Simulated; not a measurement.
Pulling on the N1–H2 bond in NH (multiplicity 3 held). Energies count from the point at 1.042 Å.


Signs of static correlation in cc-pVDZ, with CASSCF(6,5), from runs.

```csv
R (Å),T1 of restricted CCSD,⟨S²⟩ of UHF,largest double amplitude of restricted CCSD,weight of the CASSCF reference in MRCISD,CASSCF natural occupations
0.834,0.015,2.010,0.048,0.969,2.00 1.99 1.00 1.00 0.01
0.938,0.016,2.011,0.044,0.968,2.00 1.98 1.00 1.00 0.02
1.042,0.018,2.014,0.050,0.967,2.00 1.97 1.00 1.00 0.03
1.146,0.020,2.021,0.055,0.967,2.00 1.96 1.00 1.00 0.04
1.250,0.023,2.043,0.077,0.967,2.00 1.94 1.00 1.00 0.06
1.407,0.031,2.217,0.129,0.967,2.00 1.90 1.00 1.00 0.11
1.563,(withheld),2.505,0.188,0.967,2.00 1.83 1.00 1.00 0.17
1.823,(withheld),2.787,0.281,0.968,2.00 1.66 1.00 1.00 0.35
2.084,0.155,2.907,0.317,0.969,2.00 1.46 1.00 1.00 0.54
2.396,0.262,2.967,0.222,0.970,2.00 1.28 1.00 1.00 0.72
2.813,0.349,2.994,0.082,0.970,2.00 1.14 1.00 1.00 0.86
3.334,0.392,3.002,0.081,0.970,2.00 1.06 1.00 1.00 0.94
4.168,0.410,3.004,0.084,0.970,2.00 1.02 1.00 1.00 0.98
```

Complete the blanks.


- 1.563, T1 of restricted CCSD: 0.044
- 1.823, T1 of restricted CCSD: 0.084

Doubts at one or more of the structures used: a restricted determinant that unrestricted orbitals would lower (RO-CCSD(T)/cc-pVDZ); T1 above 0.05 (RO-CCSD(T)/cc-pVDZ, U-CCSD(T)/cc-pVDZ); other coupled-cluster roots lie near (RO-CCSD(T)/cc-pVDZ); a spin-contaminated determinant (U-CCSD(T)/cc-pVDZ).
